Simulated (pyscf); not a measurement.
Elementary routes open to `[NH2][SiH2][F]` + `[H]` [doublet] in the gas phase (doublet surface):
A. `[NH][SiH2][F]` [doublet] + `[H][H]` (H–N broken; H–H formed)
B. `[F][SiH2]` [doublet] + `[NH3]` (N–Si broken; H–N formed)
C. `[NH2][SiH][F]` [doublet] + `[H][H]` (H–Si broken; H–H formed)

Single points on ωB97X-D3(BJ)/def2-SVP structures (PySCF, gas phase).

**Question.** Rank the routes by free-energy barrier at 900 K, lowest first, for ωB97M-D3(BJ)/def2-TZVP energies (ideal gas, 1 atm, RRHO with modes under 100 cm⁻¹ raised to 100, one conformer, R ln 2 for chiral ones without a mode under 150 cm⁻¹).

**Answer.** C (21.9 kcal/mol), A (37.3 kcal/mol), B (43.5 kcal/mol)

Route C is the fastest of these, ahead of the next by 15.4 kcal/mol. The most stable products are those of C (ΔG = -12.5 kcal/mol), so kinetics and thermodynamics agree. At 298 K C is still the fastest. B: On the product side the descent ends in a complex, 6.9 kcal/mol under the separated species and 25.8 kcal/mol under the saddle at ωB97X-D3(BJ)/def2-TZVP. Only these routes are compared; each barrier is that of the saddle found, and lower ones may exist.
